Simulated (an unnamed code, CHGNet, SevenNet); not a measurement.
**1T (CdI2-type) TaSe2: properties by level of theory**

```
level (code)              equilibrium lattice constant a (Å)  c axis length (Å)
------------------------  ----------------------------------  -----------------
CHGNet 0.3.0 (CHGNet)                                  3.507                [?]
SevenNet-0 (SevenNet)                                    [?]                [?]
SevenNet-l3i5 (SevenNet)                               3.499              6.860
LDA (unnamed code)                                           3.404              6.102
PBEsol (unnamed code)                                          [?]                [?]
```

**Question.** Fill in the missing entries.

**Answer.** 
- CHGNet 0.3.0 (CHGNet), c axis length (Å): 6.772
- SevenNet-0 (SevenNet), equilibrium lattice constant a (Å): 3.490
- SevenNet-0 (SevenNet), c axis length (Å): 6.654
- PBEsol (unnamed code), equilibrium lattice constant a (Å): 3.429
- PBEsol (unnamed code), c axis length (Å): 6.281

Caveats: the cell comes from a level without a dispersion term, which matters for the spacing of layers, chains or molecules (LDA, PBEsol, and the three learned potentials, which were trained on PBE and PBE+U data without dispersion); the relaxation could not lower the start's symmetry, so the cell can be a saddle point above a distorted one (CHGNet 0.3.0, SevenNet-0, SevenNet-l3i5, LDA, PBEsol). The unnamed code's density-functional and Hartree–Fock values are scalar-relativistic unless marked +SOC, with PAW data made under PBE.
